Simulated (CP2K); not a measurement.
# C3H4F2 (SMILES C/C(F)=C/F) at GFN1-xTB

What is the energy change on altering one bond length of C3H4F2 at GFN1-xTB? 

Program for the calculation: CP2K 2026.2.

4 further runs of the same task are left out: 2 that didn't finish, 2 set aside as unsound or not needed.

### 1 The structure to begin with

C3H4F2 has 9 atoms, charge 0, and is taken as a singlet. SMILES: `C/C(F)=C/F`. The shape is that of a PBE0-D4/def2-TZVP optimisation.

Bond lengths: C1–C2 1.478 Å, C2–F3 1.339 Å, C2–C4 1.324 Å, C4–F5 1.333 Å, C1–H6 1.093 Å, C1–H7 1.093 Å, C1–H8 1.090 Å, C4–H9 1.081 Å. Some angles: C1–C2–F3 114.4°, C1–C2–C4 126.0°, F3–C2–C4 119.7°, C2–C4–F5 122.3°, C2–C1–H6 110.5°, C2–C1–H7 110.5°, C2–C1–H8 110.6°, C2–C4–H9 123.1°, F5–C4–H9 114.6°, H6–C1–H7 107.8°.

### 2 The energy at GFN1-xTB

Contents of run.inp:

```
&GLOBAL
 PROJECT_NAME run
 RUN_TYPE ENERGY
 PRINT_LEVEL MEDIUM
&END

&FORCE_EVAL
 METHOD QS
 &DFT
  &QS
   METHOD XTB
   EPS_DEFAULT 1.0E-10
   &XTB
    GFN_TYPE 1
    CHECK_ATOMIC_CHARGES F
   &END
  &END
  &POISSON
   PERIODIC NONE
   POISSON_SOLVER ANALYTIC
  &END
  ! self-consistent field
  &SCF
   SCF_GUESS ATOMIC
   EPS_SCF 1.0E-07
   MAX_SCF 80
   ADDED_MOS 8
   &DIAGONALIZATION
    ALGORITHM STANDARD
   &END
   &MIXING
    METHOD BROYDEN_MIXING
    ALPHA 0.3
    NBUFFER 8
   &END
   &SMEAR ON
    METHOD FERMI_DIRAC
    ELECTRONIC_TEMPERATURE [K] 300
   &END
  &END
  &PRINT
   &MOMENTS
    PERIODIC F
    REFERENCE COM
    MAX_MOMENT 1
   &END
   &MO ON
    ENERGIES T
    OCCUPATION_NUMBERS T
    NDIGITS 6
    &EACH
     QS_SCF 0
    &END
    ADD_LAST NUMERIC
   &END
   &HIRSHFELD OFF
   &END
  &END
 &END
 ! structure
 &SUBSYS
  &CELL
   ABC 19.3 18.5 18.8
   PERIODIC NONE
  &END
  &COORD
   C      0.766000    -0.538500     0.678800
   C      0.118800     0.302000    -0.350000
   F      0.973700     0.962100    -1.142100
   C     -1.184900     0.440400    -0.533100
   F     -1.690600     1.221500    -1.488200
   H      1.405700    -1.291600     0.210700
   H      1.392600     0.072900     1.333800
   H      0.016700    -1.045800     1.286400
   H     -1.924000    -0.065400     0.072700
  &END
  &TOPOLOGY
   &CENTER_COORDINATES
   &END
  &END
 &END
&END
```

On the command line:

```console
$ OMP_NUM_THREADS=1 cp2k.psmp -i run.inp -o run.out
```

Standard output:

```text
CP2K| version string:                                       CP2K version 2026.2
[...]
 GLOBAL| Method name                                                        CP2K
[...]
 GLOBAL| Run type                                                         ENERGY
[...]
                             - Atoms:                                          9
[...]
                             - Spherical basis functions:                     28
[...]
 Number of electrons:                                                         30
[...]
     1 NoMix/Diag. 0.30E+00    0.0     0.33284334       -18.6751016765 -1.87E+01
[...]
    35 Broy./Diag. 0.30E+00    0.0     0.00000005       -18.7517225845 -1.68E-07
  *** SCF run converged in    35 steps ***
[...]
  Fermi energy:                                                -0.27937454189284
[...]
 TB_DIPOLE| Moment [Debye]          0.04667820      -2.16988696       2.63713738
 TB_DIPOLE| Derivative [a.u.]       0.00000000       0.00000000       0.00000000
[...]
 ENERGY| Total FORCE_EVAL ( QS ) energy [hartree]            -18.751722584482046
[...]
```

It took 0.28 s on 1 thread of Arm Neoverse V2, shared host.

### 3 The distorted shape, same level

Contents of calc.inp:

```
&GLOBAL
   PROJECT_NAME calc
   RUN_TYPE ENERGY
   PRINT_LEVEL MEDIUM
&END GLOBAL

&FORCE_EVAL
   METHOD QUICKSTEP
   &DFT
      CHARGE 0
      MULTIPLICITY 1
      &QS
         METHOD XTB
         EPS_DEFAULT 1.0E-10
         &XTB
            GFN_TYPE 1
            CHECK_ATOMIC_CHARGES F
         &END XTB
      &END QS
      &POISSON
         PERIODIC NONE
         POISSON_SOLVER ANALYTIC
      &END POISSON
      &SCF
         SCF_GUESS ATOMIC
         EPS_SCF 1.0E-07
         MAX_SCF 80
         ADDED_MOS 8
         &DIAGONALIZATION
            ALGORITHM STANDARD
         &END DIAGONALIZATION
         &MIXING
            METHOD BROYDEN_MIXING
            ALPHA 0.3
            NBUFFER 8
         &END MIXING
         &SMEAR ON
            METHOD FERMI_DIRAC
            ELECTRONIC_TEMPERATURE [K] 300
         &END SMEAR
      &END SCF
      &PRINT
         &MOMENTS
            PERIODIC F
            REFERENCE COM
            MAX_MOMENT 1
         &END MOMENTS
         &MO ON
            ENERGIES T
            OCCUPATION_NUMBERS T
            NDIGITS 6
            &EACH
               QS_SCF 0
            &END EACH
            ADD_LAST NUMERIC
         &END MO
         &HIRSHFELD OFF
         &END HIRSHFELD
      &END PRINT
   &END DFT
   # atoms, cell and kinds
   &SUBSYS
      &CELL
         ABC [angstrom] 19.8 19.2 19.6
         PERIODIC NONE
      &END CELL
      &COORD
         C      1.283740    -1.210874     1.501808
         C      0.118800     0.302000    -0.350000
         F      0.973700     0.962100    -1.142100
         C     -1.184900     0.440400    -0.533100
         F     -1.690600     1.221500    -1.488200
         H      1.923440    -1.963974     1.033708
         H      1.910340    -0.599474     2.156808
         H      0.534440    -1.718174     2.109408
         H     -1.924000    -0.065400     0.072700
      &END COORD
      &TOPOLOGY
         &CENTER_COORDINATES
         &END CENTER_COORDINATES
      &END TOPOLOGY
   &END SUBSYS
&END FORCE_EVAL
```

On the command line:

```console
$ OMP_NUM_THREADS=1 cp2k.psmp -i calc.inp > calc.out 2>&1
```

Standard output:

```text
CP2K| version string:                                       CP2K version 2026.2
[...]
 GLOBAL| Method name                                                        CP2K
[...]
 GLOBAL| Run type                                                         ENERGY
[...]
                             - Atoms:                                          9
[...]
                             - Spherical basis functions:                     28
[...]
 Number of electrons:                                                         30
[...]
     1 NoMix/Diag. 0.30E+00    0.0     0.31684873       -18.5076009378 -1.85E+01
[...]
    65 Broy./Diag. 0.30E+00    0.0     0.00000009       -18.5799668920 -1.52E-07
  *** SCF run converged in    65 steps ***
[...]
  Fermi energy:                                                -0.41139321390878
[...]
 TB_DIPOLE| Moment [Debye]          0.12879071      -2.13098303       2.59086112
 TB_DIPOLE| Derivative [a.u.]       0.00000000       0.00000000       0.00000000
[...]
 ENERGY| Total FORCE_EVAL ( QS ) energy [hartree]            -18.579966891965697
[...]
```

Run time: 0.3 s. Hardware: 1 thread of Arm Neoverse V2, shared host.

### 4 What came out

At GFN1-xTB:

| quantity | value |
| --- | --- |
| first shape: total energy | -18.75172 Eh |
| first shape: dipole moment (from atomic charges alone) | 3.42 D |
| first shape: HOMO energy | -11.85 eV |
| first shape: LUMO energy | -6.71 eV |
| first shape: HOMO–LUMO gap | 5.14 eV |
| first shape: dispersion energy | -5.65 kJ/mol |
| distorted shape: total energy | -18.57997 Eh |
| distorted shape: dipole moment (from atomic charges alone) | 3.36 D |
| distorted shape: HOMO energy | -11.97 eV |
| distorted shape: LUMO energy | -10.42 eV |
| distorted shape: HOMO–LUMO gap | 1.55 eV |
| distorted shape: dispersion energy | -5.19 kJ/mol |
| energy change with the C1–C2 bond stretched from 1.478 to 2.660 Å | 4.674 eV |

One bond (distorted shape) is far stretched, which a spin-restricted single reference describes badly. With the C1–C2 bond stretched from 1.478 to 2.660 Å the energy rises by 4.67 eV (108 kcal/mol). The first shape isn't relaxed at this level, so the change isn't measured from a minimum. A restricted reference can't describe the breaking bond well at this length. The dipole (first shape) comes from point charges on the atoms alone, without atomic dipoles, so it is partial. The dipole (distorted shape) comes from point charges on the atoms alone, without atomic dipoles, so it is partial.
